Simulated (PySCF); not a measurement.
Constitutional and geometric isomers with formula C3H6O. All species are isolated molecules in the gas phase. One relaxed conformer stands for each flexible species; it need not be the lowest. Strings in code marks are SMILES.

All values below come from B3LYP-D3(BJ)/def2-TZVP in PySCF. B3LYP has the VWN-RPA correlation part, as in Gaussian. 

| species | HOMO (eV) | HOMO–LUMO gap (eV) |
|---|---|---|
| `CC(C)=O` | -6.99 | 6.36 |
| `C(O)(C)=C` (C–C–O–H torsion 0°) | -6.40 | 7.03 |
| `C1OCC1` | ___ | 7.95 |
| `C/C=C/O` (C–C–O–H torsion 180°) | -6.11 | 6.70 |
| `O/C=C\C` (C–C–O–H torsion 180°) | -6.13 | ___ |
| `OC1CC1` (H–O–C–C torsion 144°) | -7.33 | ___ |
| `C[C@@H]1CO1` | -7.51 | ___ |
| `O=CCC` (C–C–C–O torsion 124°) | -7.17 | 6.16 |

What belongs in the gaps?


- `C1OCC1`, HOMO (eV): -6.92
- `O/C=C\C` (C–C–O–H torsion 180°), HOMO–LUMO gap (eV): 6.63
- `OC1CC1` (H–O–C–C torsion 144°), HOMO–LUMO gap (eV): 8.23
- `C[C@@H]1CO1`, HOMO–LUMO gap (eV): 8.73
